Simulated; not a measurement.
Which is lower?

Two relaxed structures of C₂H₄OS, closed shell (PBE0-D4/def2-TZVP; forces vanish, vibrations not checked).

A:

| atom | x (Å) | y (Å) | z (Å) |
| --- | --- | --- | --- |
| C1 | 0.0658 | -0.6845 | -0.2426 |
| C2 | -0.5139 | -1.7161 | -0.0533 |
| O3 | -1.1889 | -2.8016 | 0.1967 |
| S4 | 1.1279 | 3.0048 | -0.0943 |
| H5 | -0.1996 | 3.0902 | -0.2707 |
| H6 | 0.9887 | 2.6854 | 1.2016 |
| H7 | 0.5794 | 0.2348 | -0.4081 |
| H8 | -0.8176 | -3.5432 | -0.2952 |

B:

```
atom    x (Å)    y (Å)    z (Å)
  C1   0.0628  -1.7568   0.7253
  C2  -0.0390  -1.2716  -0.3735
  O3   0.2280   1.8397   0.1862
  S4  -0.1869  -0.6731  -1.9372
  H5   0.3776   1.0170   0.6653
  H6  -0.5717   2.2087   0.5686
  H7  -0.0591   0.6234  -1.5677
  H8   0.1541  -2.1953   1.6909
```

Computed with an electronic-structure code (basis: def2-TZVPP); correlated methods freeze the cores. B3LYP uses VWN-RPA correlation.

Question: Which structure is lower at CCSD(T), and by how much? (To be estimated.)

Answer: By the calculation: B, by 15.87 kcal/mol (electronic energy, against the other). By their contacts, A is a complex of C₂H₂O (C#CO) + H₂S and B is a complex of C₂H₂S (C#CS) + H₂O.

All methods give the same order:

```
   method  E(B) − E(A) (kcal/mol)
   PBE-D4                  -15.80
r2SCAN-D4                  -16.09
  PBE0-D4                  -15.18
 B3LYP-D4                  -15.15
  wB97M-V                  -14.97
       HF                  -10.27
      MP2                  -18.36
     CCSD                  -14.85
  CCSD(T)                  -15.87
```

No T1 diagnostic of these runs exceeds 0.013.

For scale, one of the runs: CCSD(T)/def2-TZVPP, 191 basis functions, launched by `dft run in.yaml --threads 2 --pin off --events-out ev --progress --plain --max-ram 4352MiB`. The run took 73 s on 2 CPU threads of an Arm Neoverse V1 (shared host), with 2.1 GiB of host memory at its peak.
